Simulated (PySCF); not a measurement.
# Ways to converge the SCF of S2⁺, part 2 of 3

PySCF 2.14.0; each run moves one setting of the base script, with the edits that it forces. The steps go on from the part before.

### Step 4. Second-order solver on

Variant 2 changes second-order solver: off → on.

input.py reads:

```python
from pyscf import gto, scf, mcscf

mol = gto.M(
    atom='S 0 0 0; S 0 0 1.863',
    basis='pcseg-1',
    charge=1,
    spin=1,
    verbose=4,
)
mf = scf.ROHF(mol)
mf = mf.newton()
mf.kernel()
mc = mcscf.CASCI(mf, 6, 5)
mc.kernel()
mc.analyze()
mf.dip_moment()
print('orbital energies (hartree):', mf.mo_energy[..., max(0, mol.nelec[1]-3):mol.nelec[0]+3].round(4))
```

The run is started by

```
$ python input.py
```

Output:

```text
[... 20 set-up lines left out, the same as in an earlier log ...]
******** <class 'pyscf.soscf.newton_ah.SecondOrderROHF'> ********
method = SecondOrderROHF
initial guess = minao
[... 12 set-up lines left out, the same as in an earlier log ...]
******** <class 'pyscf.scf.rohf.ROHF'> Newton solver flags ********
SCF tol = 1e-09
conv_tol_grad = None
max. SCF cycles = 50
[... 2 set-up lines left out, the same as in an earlier log ...]
max_cycle_inner = 12
max_stepsize = 0.05
ah_start_tol = 1e+09
ah_level_shift = 0
ah_conv_tol = 1e-12
ah_lindep = 1e-14
ah_start_cycle = 1
ah_max_cycle = 40
ah_grad_trust_region = 2.5
kf_interval = 4
kf_trust_region = 5
canonicalization = True
Set conv_tol_grad to 3.16228e-05
[... 1 set-up line left out, the same as in an earlier log ...]
WARN: HOMO -0.179685132007061 >= LUMO -0.179685132007056
[... 1 set-up line left out, the same as in an earlier log ...]
Initial guess E= -794.577575340421  |g|= 0.363408
macro= 0  E= -794.635311716349  delta_E= -0.0577364  |g|= 0.0152946  3 KF 9 JK
macro= 1  E= -794.635313097067  delta_E= -1.38072e-06  |g|= 4.6789e-05  2 KF 6 JK
macro= 2  E= -794.635313097067  delta_E= -2.27374e-13  |g|= 9.71944e-06  1 KF 2 JK
Canonicalize SCF orbitals
macro X = 3  E=-794.635313097067  |g|= 9.71944e-06  total 7 KF 21 JK
converged SCF energy = -794.635313097067

******** <class 'pyscf.mcscf.casci.CASCI'> ********
CAS (3e+2e, 6o), ncore = 13, nvir = 17
natorb = False
canonicalization = True
sorting_mo_energy = False
******** <class 'pyscf.fci.direct_spin1.FCISolver'> ********
max. cycles = 200
conv_tol = 1e-08
davidson only = False
linear dependence = 1e-12
level shift = 0.001
max iter space = 12
nroots = 1
pspace_size = 400
spin = None
Density matrix diagonal elements [1.96325577e+00 1.88945449e+00 1.03363913e+00 1.11309210e-01
 1.32570741e-03 1.01569820e-03]
CASCI converged
CASCI E = -794.680981483747  E(CI) = -7.19180347151064  S^2 = 0.7500000
Natural occ [1.96325577e+00 1.88945449e+00 1.03363913e+00 1.11309210e-01
 1.32570741e-03 1.01569820e-03]
Natural orbital (expansion on meta-Lowdin AOs) in CAS space
               #1        #2        #3        #4        #5
0 S 1s           0.00000   0.00000   0.00000   0.00000  -0.00018
0 S 2s          -0.00000  -0.00000  -0.00000  -0.00000   0.00181
0 S 3s           0.00000   0.00000   0.00000   0.00000  -0.25565
0 S 4s           0.00000   0.00000  -0.00000   0.00000  -0.04661
0 S 2px         -0.00485  -0.00121  -0.00405   0.00098  -0.00000
0 S 2py          0.00107  -0.00550   0.00089   0.00445   0.00000
0 S 2pz          0.00000   0.00000   0.00000   0.00000   0.00283
0 S 3px          0.68503   0.15089   0.68996  -0.15139   0.00000
0 S 3py         -0.15114   0.68390  -0.15223  -0.68616  -0.00000
0 S 3pz         -0.00000  -0.00000   0.00000   0.00000  -0.59211
0 S 4px         -0.05228  -0.00854   0.00147  -0.01534  -0.00000
0 S 4py          0.01153  -0.03869  -0.00032  -0.06953  -0.00000
0 S 4pz          0.00000   0.00000   0.00000   0.00000  -0.26663
0 S 3dxy         0.00000   0.00000  -0.00000   0.00000  -0.00049
0 S 3dyz        -0.01524   0.08685   0.00596   0.03344   0.00000
0 S 3dz^2       -0.00000  -0.00000  -0.00000  -0.00000   0.10378
0 S 3dxz         0.06906   0.01916  -0.02703   0.00738   0.00000
0 S 3dx2-y2      0.00000   0.00000  -0.00000  -0.00000   0.00105
1 S 1s           0.00000   0.00000   0.00000   0.00000   0.00018
1 S 2s          -0.00000   0.00000   0.00000   0.00000  -0.00181
1 S 3s           0.00000   0.00000  -0.00000  -0.00000   0.25565
1 S 4s           0.00000   0.00000  -0.00000  -0.00000   0.04661
1 S 2px         -0.00485  -0.00121   0.00405  -0.00098   0.00000
1 S 2py          0.00107  -0.00550  -0.00089  -0.00445  -0.00000
1 S 2pz         -0.00000  -0.00000  -0.00000  -0.00000   0.00283
1 S 3px          0.68503   0.15089  -0.68996   0.15139  -0.00000
1 S 3py         -0.15114   0.68390   0.15223   0.68616   0.00000
1 S 3pz          0.00000   0.00000   0.00000   0.00000  -0.59211
1 S 4px         -0.05228  -0.00854  -0.00147   0.01534   0.00000
1 S 4py          0.01153  -0.03869   0.00032   0.06953   0.00000
1 S 4pz         -0.00000  -0.00000  -0.00000   0.00000  -0.26663
1 S 3dxy         0.00000  -0.00000  -0.00000  -0.00000   0.00049
1 S 3dyz         0.01524  -0.08685   0.00596   0.03344  -0.00000
1 S 3dz^2       -0.00000  -0.00000   0.00000   0.00000  -0.10378
1 S 3dxz        -0.06906  -0.01916  -0.02703   0.00738  -0.00000
1 S 3dx2-y2      0.00000   0.00000  -0.00000   0.00000  -0.00105
               #6
0 S 1s           0.00007
0 S 2s          -0.00047
0 S 3s          -0.01952
0 S 4s          -0.23063
0 S 2px          0.00000
0 S 2py         -0.00000
0 S 2pz          0.00032
0 S 3px          0.00000
0 S 3py         -0.00000
0 S 3pz         -0.14554
0 S 4px          0.00000
0 S 4py         -0.00000
0 S 4pz         -0.55123
0 S 3dxy        -0.00193
0 S 3dyz         0.00000
0 S 3dz^2        0.34839
0 S 3dxz         0.00000
0 S 3dx2-y2      0.00416
1 S 1s           0.00007
1 S 2s          -0.00047
1 S 3s          -0.01952
1 S 4s          -0.23063
1 S 2px         -0.00000
1 S 2py          0.00000
1 S 2pz         -0.00032
1 S 3px          0.00000
1 S 3py         -0.00000
1 S 3pz          0.14554
1 S 4px          0.00000
1 S 4py         -0.00000
1 S 4pz          0.55123
1 S 3dxy        -0.00193
1 S 3dyz        -0.00000
1 S 3dz^2        0.34839
1 S 3dxz        -0.00000
1 S 3dx2-y2      0.00416
<mo_coeff-mcscf|mo_coeff-hf>  1      1        1.00000000
<mo_coeff-mcscf|mo_coeff-hf>  2      2        1.00000000
<mo_coeff-mcscf|mo_coeff-hf>  3      3        0.99999957
<mo_coeff-mcscf|mo_coeff-hf>  4      4        0.99999957
<mo_coeff-mcscf|mo_coeff-hf>  5      5        0.99999957
<mo_coeff-mcscf|mo_coeff-hf>  6      6        0.99999957
<mo_coeff-mcscf|mo_coeff-hf>  7      7        1.00000000
<mo_coeff-mcscf|mo_coeff-hf>  8      8        1.00000000
<mo_coeff-mcscf|mo_coeff-hf>  9      9        1.00000000
<mo_coeff-mcscf|mo_coeff-hf>  10     10       1.00000000
<mo_coeff-mcscf|mo_coeff-hf>  11     11       0.99998114
<mo_coeff-mcscf|mo_coeff-hf>  12     12       1.00000000
<mo_coeff-mcscf|mo_coeff-hf>  13     13       0.99998114
<mo_coeff-mcscf|mo_coeff-hf>  14     14       1.00000000
<mo_coeff-mcscf|mo_coeff-hf>  15     15       1.00000000
<mo_coeff-mcscf|mo_coeff-hf>  16     16       1.00000000
<mo_coeff-mcscf|mo_coeff-hf>  17     17       1.00000000
<mo_coeff-mcscf|mo_coeff-hf>  18     18       1.00000000
<mo_coeff-mcscf|mo_coeff-hf>  19     19       1.00000000
<mo_coeff-mcscf|mo_coeff-hf>  20     20       0.99999643
<mo_coeff-mcscf|mo_coeff-hf>  21     21       0.99998890
<mo_coeff-mcscf|mo_coeff-hf>  22     22       0.99999287
<mo_coeff-mcscf|mo_coeff-hf>  23     23       0.99999624
<mo_coeff-mcscf|mo_coeff-hf>  24     24       0.99999678
<mo_coeff-mcscf|mo_coeff-hf>  25     25       0.99999509
<mo_coeff-mcscf|mo_coeff-hf>  26     26       0.99998890
<mo_coeff-mcscf|mo_coeff-hf>  27     27       0.99999643
<mo_coeff-mcscf|mo_coeff-hf>  28     28       0.99999167
<mo_coeff-mcscf|mo_coeff-hf>  29     29       0.99999985
<mo_coeff-mcscf|mo_coeff-hf>  30     30       1.00000000
<mo_coeff-mcscf|mo_coeff-hf>  31     32       0.99999897
<mo_coeff-mcscf|mo_coeff-hf>  32     31       1.00000000
<mo_coeff-mcscf|mo_coeff-hf>  33     33       0.99999634
<mo_coeff-mcscf|mo_coeff-hf>  34     34       0.99999509
<mo_coeff-mcscf|mo_coeff-hf>  35     35       0.99999678
<mo_coeff-mcscf|mo_coeff-hf>  36     36       0.99999419
** Largest CI components **
  [alpha occ-orbitals] [beta occ-orbitals]            CI coefficient
  [0 1 2]              [0 1]                           0.962442647441
  [0 1 2]              [2 3]                           0.105359106270
  [0 2 3]              [1 2]                           0.145421284750
  [0 2 3]              [0 3]                           0.194632953332
 ** Mulliken pop on meta-lowdin orthogonal AOs  **
 ** Mulliken pop  **
pop of  0 S 1s            2.00000
pop of  0 S 2s            1.99999
pop of  0 S 3s            1.82497
pop of  0 S 4s            0.00691
pop of  0 S 2px           1.99998
pop of  0 S 2py           1.99996
pop of  0 S 2pz           1.99998
pop of  0 S 3px           1.45900
pop of  0 S 3py           1.00505
pop of  0 S 3pz           1.12788
pop of  0 S 4px           0.00553
pop of  0 S 4py           0.00363
pop of  0 S 4pz           0.02173
pop of  0 S 3dxy          0.00000
pop of  0 S 3dyz          0.01487
pop of  0 S 3dz^2         0.01970
pop of  0 S 3dxz          0.01082
pop of  0 S 3dx2-y2       0.00001
pop of  1 S 1s            2.00000
pop of  1 S 2s            1.99999
pop of  1 S 3s            1.82497
pop of  1 S 4s            0.00691
pop of  1 S 2px           1.99998
pop of  1 S 2py           1.99996
pop of  1 S 2pz           1.99998
pop of  1 S 3px           1.45900
pop of  1 S 3py           1.00505
pop of  1 S 3pz           1.12788
pop of  1 S 4px           0.00553
pop of  1 S 4py           0.00363
pop of  1 S 4pz           0.02173
pop of  1 S 3dxy          0.00000
pop of  1 S 3dyz          0.01487
pop of  1 S 3dz^2         0.01970
pop of  1 S 3dxz          0.01082
pop of  1 S 3dx2-y2       0.00001
 ** Mulliken atomic charges  **
charge of    0S =      0.50000
charge of    1S =      0.50000
Mulliken spin population analysis on meta-Lowdin AOs:
 ** Mulliken pop on meta-lowdin orthogonal AOs  **
 ** Mulliken pop  **
pop of  0 S 1s            0.00000
pop of  0 S 2s            0.00000
pop of  0 S 3s            0.00001
pop of  0 S 4s           -0.00000
pop of  0 S 2px           0.00002
pop of  0 S 2py           0.00000
pop of  0 S 2pz           0.00000
pop of  0 S 3px           0.47436
pop of  0 S 3py           0.02463
pop of  0 S 3pz           0.00003
pop of  0 S 4px           0.00009
pop of  0 S 4py           0.00005
pop of  0 S 4pz          -0.00001
pop of  0 S 3dxy         -0.00000
pop of  0 S 3dyz         -0.00001
pop of  0 S 3dz^2        -0.00001
pop of  0 S 3dxz          0.00085
pop of  0 S 3dx2-y2      -0.00000
pop of  1 S 1s            0.00000
pop of  1 S 2s            0.00000
pop of  1 S 3s            0.00001
pop of  1 S 4s           -0.00000
pop of  1 S 2px           0.00002
pop of  1 S 2py           0.00000
pop of  1 S 2pz           0.00000
pop of  1 S 3px           0.47436
pop of  1 S 3py           0.02463
pop of  1 S 3pz           0.00003
pop of  1 S 4px           0.00009
pop of  1 S 4py           0.00005
pop of  1 S 4pz          -0.00001
pop of  1 S 3dxy         -0.00000
pop of  1 S 3dyz         -0.00001
pop of  1 S 3dz^2        -0.00001
pop of  1 S 3dxz          0.00085
pop of  1 S 3dx2-y2      -0.00000
 ** Mulliken atomic charges  **
charge of    0S =     15.50000
charge of    1S =     15.50000
spop of 0 S 1s          0.00000
spop of 0 S 2s          0.00000
spop of 0 S 3s          0.00001
spop of 0 S 4s         -0.00000
spop of 0 S 2px         0.00002
spop of 0 S 2py         0.00000
spop of 0 S 2pz         0.00000
spop of 0 S 3px         0.47436
spop of 0 S 3py         0.02463
spop of 0 S 3pz         0.00003
spop of 0 S 4px         0.00009
spop of 0 S 4py         0.00005
spop of 0 S 4pz        -0.00001
spop of 0 S 3dxy       -0.00000
spop of 0 S 3dyz       -0.00001
spop of 0 S 3dz^2      -0.00001
spop of 0 S 3dxz        0.00085
spop of 0 S 3dx2-y2    -0.00000
spop of 1 S 1s          0.00000
spop of 1 S 2s          0.00000
spop of 1 S 3s          0.00001
spop of 1 S 4s         -0.00000
spop of 1 S 2px         0.00002
spop of 1 S 2py         0.00000
spop of 1 S 2pz         0.00000
spop of 1 S 3px         0.47436
spop of 1 S 3py         0.02463
spop of 1 S 3pz         0.00003
spop of 1 S 4px         0.00009
spop of 1 S 4py         0.00005
spop of 1 S 4pz        -0.00001
spop of 1 S 3dxy       -0.00000
spop of 1 S 3dyz       -0.00001
spop of 1 S 3dz^2      -0.00001
spop of 1 S 3dxz        0.00085
spop of 1 S 3dx2-y2    -0.00000
Mulliken atomic spins:
spin of  0S =      0.50000
spin of  1S =      0.50000

WARN: System has nonzero charge 1; the dipole moment is origin-dependent.
Location of origin: [0. 0. 0.]

Dipole moment(X, Y, Z, Debye):  0.00000,  0.00000,  4.47419
orbital energies (hartree): [-0.8114 -0.7661 -0.7423 -0.4629 -0.3188 -0.1044  0.0855]
```

Run time: 0.76 s. Hardware: 1 thread, shared host.

Result: E(SCF) = -794.635313 Eh (no change), 3 macro-iterations, E(CAS) − E(SCF) = -0.04567 Eh.

Natural occupations of the active orbitals: 1.96, 1.89, 1.03, 0.11, 0.00, 0.00. 2 lie more than 0.1 from a whole number, so several configurations matter.

(Part 2 of 3 ends here.)
